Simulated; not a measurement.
The volume per atom in a series of structures.

Cell A: TaN (P-6m2), 2 atoms in the cell; this is a cell whose start was taken from, or built on, an entry of a structure database, and that this text hasn't matched to a measured one; metallic (partly filled levels) with PBE, k-point mesh 12×18×18 on the run's own vectors.
```
CELL_PARAMETERS angstrom
      0.00000     0.00000     2.89768
      2.94999     0.00000     0.00000
     -1.47500     2.55477     0.00000
ATOMIC_POSITIONS crystal
  Ta 0.50000 0.00000 0.00000
  N  0.00000 0.66667 0.33333
```

Cell B: TaN (rock salt, Fm-3m), 2 atoms in the cell; metallic (partly filled levels) with PBE, k-point mesh 14×14×14 on the run's own vectors.
```
TaN
1.0
    0.00000     2.20814     2.20814
    2.20814     0.00000     2.20814
    2.20814     2.20814     0.00000
Ta N
1 1
Direct
  0.50000   0.50000   0.50000
  0.00000   0.00000   0.00000
```

Cell C: TaN (P-62m), 6 atoms in the cell; metallic (partly filled levels) with PBE, k-point mesh 12×12×12 on the run's own vectors.
```
TaN
1.0
    0.00000     0.00000     2.92259
    5.22487     0.00000     0.00000
   -2.61243     4.52487     0.00000
Ta N
3 3
Direct
  0.00000   0.00000   0.00000
  0.50000   0.33333   0.66667
  0.50000   0.66667   0.33333
  0.00000   0.39260   0.00000
  0.00000   0.60740   0.60740
  0.00000   0.00000   0.39260
```

Plane-wave PAW calculations with the program, its PAW set soft_1. Each column's cells are at rest at that level. The structures are the rest points that the relaxations reached, not proven lowest. The meshes named are those of the closing points.

Values (Å³):

```
cell    PBE  r2SCAN (own geometry)
----  -----  ---------------------
A     10.92                  10.77
B     10.77                  10.62
C     11.52                  11.36
```

With PBE the value is lowest for B and highest for C. With r2SCAN (own geometry) the value is lowest for B and highest for C.
